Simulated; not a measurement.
Task: Name a neutral molecule of C, F, O and H with HOMO–LUMO gap (PBE0/def2-TZVPP) between 9.35 and 9.65 eV and HOMO–LUMO gap (B3LYP/def2-TZVPP) between 8.85 and 9.15 eV (PBE0-D4/def2-TZVP geometry).

Result: `CCOC(O)F` (9.53 eV, 8.90 eV); `FCC1CO1` (9.64 eV, 9.03 eV); `FC1CCO1` (9.58 eV, 8.97 eV); `COC(F)OC` (9.63 eV, 9.04 eV); `CC(F)OCO` (9.62 eV, 8.98 eV); `CCC(O)(O)F` (9.53 eV, 8.88 eV). Other molecules can fit too; these were computed, each in one conformer that needn't be the lowest.

B3LYP here is the variant with VWN-RPA as its local correlation; programs differ in this.

Wall times of runs on species here: PBE0-D4/def2-TZVP vibrational analysis (2 runs), 95 s to 4.1 min each. They ran on 4 threads of Arm Neoverse V1 or Intel Xeon at 2.5 GHz. Shared hosts; development build.
